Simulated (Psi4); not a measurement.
# BNH4 (SMILES BN) at HF/3-21G

What is the energy change on altering one bond length of BNH4 at HF/3-21G? 

The results are computed with Psi4 1.11.

## (1) The structure to begin with

The species is BNH4 (6 atoms), meant as a singlet with charge 0. SMILES: `BN`. The coordinates come from a PBE0-D4/def2-TZVP relaxation.

Bond lengths: B1–N2 1.385 Å, B1–H3 1.197 Å, B1–H4 1.197 Å, N2–H5 1.006 Å, N2–H6 1.006 Å. Angles: B1–N2–H5 123.2°, B1–N2–H6 123.2°, N2–B1–H3 119.0°, N2–B1–H4 119.0°, H5–N2–H6 113.5°, H3–B1–H4 122.0°.

## (2) Energy and forces at HF/3-21G

File run.py:

```python
import psi4

psi4.set_memory(1600000000)
psi4.set_num_threads(1)
psi4.core.set_output_file('bh4n.out', False)

m = psi4.geometry("""
0 1
B     -0.128200    -0.679600    -0.025600
N      0.146100     0.677400     0.010800
H      0.225800    -1.368000     0.887500
H     -0.712000    -1.128700    -0.969200
H     -0.121600     1.313700    -0.720800
H      0.632000     1.121400     0.771300
symmetry c1
no_reorient
no_com
""")

psi4.set_options({
    'basis': '3-21G',
    'puream': True,
    'e_convergence': 1e-09,
    'd_convergence': 1e-08,
    'scf_type': 'pk',
})

e_tot, wfn = psi4.gradient("hf", molecule=m, return_wfn=True)
psi4.oeprop(wfn, "DIPOLE", "WIBERG_LOWDIN_INDICES", "MULLIKEN_CHARGES", title="HF")
print('gradient / Eh bohr^-1')
print(e_tot.np.round(6))
print(f'energy = {wfn.energy():.10f} Eh')
for k, v in sorted(psi4.core.scalar_variables().items()):
    print(f'{k:45s} {v:18.10f}')
```

Command:

```
$ python run.py
```

bh4n.out:

```text
gradient() will perform analytic gradient computation.

   => Loading Basis Set <=

    Name: 3-21G
    Role: ORBITAL
    Keyword: BASIS

         ---------------------------------------------------------
                                   SCF
                              RHF Reference
                        1 Threads,   1525 MiB Core
         ---------------------------------------------------------

  ==> Geometry <==

    Molecular point group: c1
    Full point group: C1

    Geometry (in Angstrom), charge = 0, multiplicity = 1:

       Center              X                  Y                   Z               Mass
    ------------   -----------------  -----------------  -----------------  -----------------
         B           -0.128200000000    -0.679600000000    -0.025600000000    11.009305360000
         N            0.146100000000     0.677400000000     0.010800000000    14.003074004430
         H            0.225800000000    -1.368000000000     0.887500000000     1.007825032230
         H           -0.712000000000    -1.128700000000    -0.969200000000     1.007825032230
         H           -0.121600000000     1.313700000000    -0.720800000000     1.007825032230
         H            0.632000000000     1.121400000000     0.771300000000     1.007825032230

  Running in c1 symmetry.

  Rotational constants: A =      4.63146  B =      0.91702  C =      0.76572 [cm^-1]
  Rotational constants: A = 138847.76981  B =  27491.53586  C =  22955.71133 [MHz]
  Nuclear repulsion =   32.316093047941223

  Charge       = 0
  Multiplicity = 1
  Electrons    = 16
  Nalpha       = 8
  Nbeta        = 8

  ==> Algorithm <==

  SCF Algorithm Type is PK.
  DIIS enabled.
  MOM disabled.
  Fractional occupation disabled.
  Guess Type is SAD.
  Energy threshold   = 1.00e-09
  Density threshold  = 1.00e-08
  Integral threshold = 1.00e-12

  ==> Primary Basis <==

  Basis Set: 3-21G
    Blend: 3-21G
    Number of shells: 18
    Number of basis functions: 26
    Number of Cartesian functions: 26
    Spherical Harmonics?: true
    Max angular momentum: 1

  ==> Integral Setup <==

  Using in-core PK algorithm.
   Calculation information:
      Number of atoms:                   6
      Number of AO shells:              18
      Number of primitives:             30
      Number of atomic orbitals:        26
      Number of basis functions:        26

      Integral cutoff                 1.00e-12
      Number of threads:                 1

  Performing in-core PK
  Using 123552 doubles for integral storage.
  We computed 14687 shell quartets total.
  Whereas there are 14706 unique shell quartets.

  ==> DiskJK: Disk-Based J/K Matrices <==

    J tasked:                  Yes
    K tasked:                  Yes
    wK tasked:                  No
    Memory [MiB]:             1144
    Schwarz Cutoff:          1E-12

  Minimum eigenvalue in the overlap matrix is 3.4871684772E-02.
  Reciprocal condition number of the overlap matrix is 8.8592092687E-03.
    Using symmetric orthogonalization.

  ==> Pre-Iterations <==

  SCF Guess: Superposition of Atomic Densities via on-the-fly atomic UHF (no occupation information).

   -------------------------
    Irrep   Nso     Nmo
   -------------------------
     A         26      26
   -------------------------
    Total      26      26
   -------------------------

  ==> Iterations <==

                        Total Energy        Delta E     RMS |[F,P]|

   @RHF iter SAD:   -80.26967883960832   -8.02697e+01   0.00000e+00
   @RHF iter   1:   -81.00360092462864   -7.33922e-01   1.08104e-02 ADIIS/DIIS
   @RHF iter   2:   -81.03664368217449   -3.30428e-02   4.81649e-03 ADIIS/DIIS
   @RHF iter   3:   -81.04275980582733   -6.11612e-03   8.83684e-04 ADIIS/DIIS
   @RHF iter   4:   -81.04307917139752   -3.19366e-04   1.44671e-04 ADIIS/DIIS
   @RHF iter   5:   -81.04309247888989   -1.33075e-05   3.40834e-05 DIIS
   @RHF iter   6:   -81.04309354926946   -1.07038e-06   9.14001e-06 DIIS
   @RHF iter   7:   -81.04309363027767   -8.10082e-08   1.49680e-06 DIIS
   @RHF iter   8:   -81.04309363268446   -2.40679e-09   2.49047e-07 DIIS
   @RHF iter   9:   -81.04309363273367   -4.92122e-11   2.50272e-08 DIIS
   @RHF iter  10:   -81.04309363273396   -2.84217e-13   2.37689e-09 DIIS
  Energy and wave function converged.

  ==> Post-Iterations <==

    Orbital Energies [Eh]
    ---------------------

    Doubly Occupied:

       1A    -15.479187     2A     -7.542934     3A     -1.155133
       4A     -0.713376     5A     -0.680681     6A     -0.545535
       7A     -0.455161     8A     -0.435543

    Virtual:

       9A      0.173610    10A      0.267003    11A      0.326647
      12A      0.360541    13A      0.406124    14A      0.429384
      15A      0.645083    16A      0.699884    17A      0.745979
      18A      0.973247    19A      1.229750    20A      1.380406
      21A      1.384300    22A      1.433629    23A      1.465988
      24A      1.648049    25A      1.781806    26A      2.672798

    Final Occupation by Irrep:
              A
    DOCC [     8 ]
    NA   [     8 ]
    NB   [     8 ]

  @RHF Final Energy:   -81.04309363273396

   => Energetics <=

    Nuclear Repulsion Energy =             32.3160930479412229
    One-Electron Energy =                -172.7032736182927977
    Two-Electron Energy =                  59.3440869376176252
    Total Energy =                        -81.0430936327339566

Computation Completed

Properties will be evaluated at   0.000000,   0.000000,   0.000000 [a0]

Properties computed using the SCF density matrix

 Multipole Moments:

 ------------------------------------------------------------------------------------
     Multipole            Electronic (a.u.)      Nuclear  (a.u.)        Total (a.u.)
 ------------------------------------------------------------------------------------

 L = 1.  Multiply by 2.5417464519 to convert [e a0] to [Debye]
 Dipole X            :         -0.6060369            0.7670398            0.1610029
 Dipole Y            :         -1.6257658            2.4230068            0.7972410
 Dipole Z            :          0.1793459           -0.1579811            0.0213648
 Magnitude           :                                                    0.8136164

 ------------------------------------------------------------------------------------

	total time  =          1 seconds =       0.02 minutes

         ------------------------------------------------------------
                                   SCF GRAD
         ------------------------------------------------------------

  ==> Geometry <==

    Molecular point group: c1
    Full point group: C1

    Geometry (in Angstrom), charge = 0, multiplicity = 1:

       Center              X                  Y                   Z               Mass
    ------------   -----------------  -----------------  -----------------  -----------------
         B           -0.128200000000    -0.679600000000    -0.025600000000    11.009305360000
         N            0.146100000000     0.677400000000     0.010800000000    14.003074004430
         H            0.225800000000    -1.368000000000     0.887500000000     1.007825032230
         H           -0.712000000000    -1.128700000000    -0.969200000000     1.007825032230
         H           -0.121600000000     1.313700000000    -0.720800000000     1.007825032230
         H            0.632000000000     1.121400000000     0.771300000000     1.007825032230

  Nuclear repulsion =   32.316093047941223

  ==> Basis Set <==

  Basis Set: 3-21G
    Blend: 3-21G
    Number of shells: 18
    Number of basis functions: 26
    Number of Cartesian functions: 26
    Spherical Harmonics?: true
    Max angular momentum: 1

  ==> DirectJKGrad: Integral-Direct SCF Gradients <==

    Gradient:                    1
    J tasked:                  Yes
    K tasked:                  Yes
    wK tasked:                  No
    Integrals threads:           1
    Schwarz Cutoff:          1E-12

  -Total Gradient:
     Atom            X                  Y                   Z
    ------   -----------------  -----------------  -----------------
       1        0.002844096352     0.014169096102     0.000366099702
       2       -0.004055229825    -0.020292214808    -0.000475653522
       3        0.001570623061    -0.000201756220     0.003030564565
       4       -0.001482724111     0.000578512207    -0.003012626161
       5       -0.001178697105     0.003337398835    -0.003408569897
       6        0.002301931628     0.002408963884     0.003500185313

	total time  =          0 seconds =       0.00 minutes

Properties will be evaluated at   0.000000,   0.000000,   0.000000 [a0]

Properties computed using the HF density matrix

 Multipole Moments:

 ------------------------------------------------------------------------------------
     Multipole            Electronic (a.u.)      Nuclear  (a.u.)        Total (a.u.)
 ------------------------------------------------------------------------------------

 L = 1.  Multiply by 2.5417464519 to convert [e a0] to [Debye]
 Dipole X            :         -0.6060369            0.7670398            0.1610029
 Dipole Y            :         -1.6257658            2.4230068            0.7972410
 Dipole Z            :          0.1793459           -0.1579811            0.0213648
 Magnitude           :                                                    0.8136164

 ------------------------------------------------------------------------------------
  Mulliken Charges: (a.u.)
   Center  Symbol    Alpha    Beta     Spin     Total
       1     B     2.30956  2.30956  0.00000  0.38088
       2     N     3.94405  3.94405  0.00000 -0.88810
       3     H     0.53917  0.53917  0.00000 -0.07833
       4     H     0.53916  0.53916  0.00000 -0.07832
       5     H     0.33404  0.33404  0.00000  0.33193
       6     H     0.33403  0.33403  0.00000  0.33195

   Total alpha =  8.00000, Total beta =  8.00000, Total charge =  0.00000

  Wiberg Bond Indices using Orthogonal Lowdin Orbitals:

  Irrep: 1 Size: 6 x 6

                 1                   2                   3                   4                   5

    1     0.00000000000000     1.57134776761417     0.97869849021681     0.97870209109654     0.02693026445710
    2     1.57134776761417     0.00000000000000     0.01006549809275     0.01006597959094     0.92244760826476
    3     0.97869849021681     0.01006549809275     0.00000000000000     0.00858602013296     0.01268905351807
    4     0.97870209109654     0.01006597959094     0.00858602013296     0.00000000000000     0.00367415659921
    5     0.02693026445710     0.92244760826476     0.01268905351807     0.00367415659921     0.00000000000000
    6     0.02693222032687     0.92245878200564     0.00367362898697     0.01268584701923     0.00880724234710

                 6

    1     0.02693222032687
    2     0.92245878200564
    3     0.00367362898697
    4     0.01268584701923
    5     0.00880724234710
    6     0.00000000000000

  Atomic Valences:

 #  #
 Irrep: 1
      1:    3.582610833711497
      2:    3.436385635568258
      3:    1.013712690947570
      4:    1.013714094438877
      5:    0.974548325186237
      6:    0.974557720685812
```

On the terminal:

```text
gradient / Eh bohr^-1
[[ 0.002844  0.014169  0.000366]
 [-0.004055 -0.020292 -0.000476]
 [ 0.001571 -0.000202  0.003031]
 [-0.001483  0.000579 -0.003013]
 [-0.001179  0.003337 -0.003409]
 [ 0.002302  0.002409  0.0035  ]]
energy = -81.0430936327 Eh
CURRENT ENERGY                                    -81.0430936327
CURRENT REFERENCE ENERGY                          -81.0430936327
DD SOLVATION ENERGY                                 0.0000000000
HF KINETIC ENERGY                                  80.7590179533
HF POTENTIAL ENERGY                              -161.8021115861
HF TOTAL ENERGY                                   -81.0430936327
HF VIRIAL RATIO                                     2.0035175722
NUCLEAR REPULSION ENERGY                           32.3160930479
ONE-ELECTRON ENERGY                              -172.7032736183
PCM POLARIZATION ENERGY                             0.0000000000
PE ENERGY                                           0.0000000000
SCF ITERATION ENERGY                              -81.0430936327
SCF ITERATIONS                                     10.0000000000
SCF TOTAL ENERGY                                  -81.0430936327
TWO-ELECTRON ENERGY                                59.3440869376
```

It took 1.7 s on 1 thread of Intel Xeon Platinum 8375C at 2.90GHz (Ice Lake), shared host; peak memory 0.18 GiB.

[end of part 1 of 2]
